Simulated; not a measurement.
A geometry optimisation was started from the structure below. Hydrogen cyanide (intended: SMILES C#N), every atom displaced at random, sigma 0.10 A.

```xyz
3

C     -0.0238    -0.0037     0.1134
N      1.0466     0.0253    -0.0977
H     -1.0228    -0.0216    -0.0157
```
Charge 0, spin multiplicity 1.

### Question
Where does a relaxation with Hartree-Fock/def2-TZVP, restricted take it?

### Answer
After 7 energy evaluations the energy has fallen by 26.61 kJ/mol and the intended bonds are there. The end point (C∞v): minimum.

Final geometry:
```xyz
3

C     -0.0220    -0.0005     0.0009
N      1.1009     0.0250    -0.0451
H     -1.0789    -0.0245     0.0442
```

Bonds are judged by distance (1.2 times the sum of covalent radii, 1.32 for bridging hydrogen, 1.5 where pieces are held stiffly; atoms across a flat four-ring of two O, N, S or halogen bridges, and doubly bridged s-block atoms, are not joined).
